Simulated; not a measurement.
Harmonic frequencies (cm⁻¹) at PBE0-D4/def2-TZVP from the program: 198, 258, 329, 565, 650, 665, 763, 902, 953, 1008, 1023, 1081, 1186, 1287, 1392, 1450, 1451, 1653, 1701, 3038, 3097, 3154, 3219, 3259.

Which molecule is it?
A. `CC=C=C=N`
B. `C/C=C\C#N`
C. `C#C/N=C\C`
D. `CC1=NC=C1`

D.

Wall-clock times of runs on species here: PBE0-D4/def2-TZVP vibrational analysis (4 runs), 76 s to 2.9 min each. They ran on 2 to 4 threads of various AMD EPYC and Arm Neoverse processors. Shared hosts; development build.
